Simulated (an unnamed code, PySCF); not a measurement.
## Zinc-blende AlN (metastable phase): smallest direct gap on the k points sampled by level of theory

No measured gap is used here.

Task: Put these levels in order of the smallest direct gap on the k points sampled that they give for zinc-blende AlN (metastable phase), smallest first: G0W0@PBE (unnamed code), Hartree–Fock (PySCF), PBE (unnamed code), r²SCAN+rVV10 (unnamed code), r²SCANh (unnamed code).

Result: PBE (4.11 eV), r²SCAN+rVV10 (4.84 eV), r²SCANh (5.51 eV), G0W0@PBE (5.84 eV), Hartree–Fock (13.49 eV)

All levels are at the measured cell (10.50 Å³/atom) except r²SCAN+rVV10, which is at its own relaxed cell (10.39 Å³/atom).

Computed values are for a static lattice.  A ± on a computed value is a rough bar: the spread of its extrapolation, a floor set from checks against published values, or a statistical error. Values are at the measured cell; r²SCAN+rVV10 at the level's own equilibrium cell. Cutoffs and k meshes differ between the levels. The unnamed code's density-functional and Hartree–Fock values are scalar-relativistic unless marked +SOC, with PAW data made under PBE.
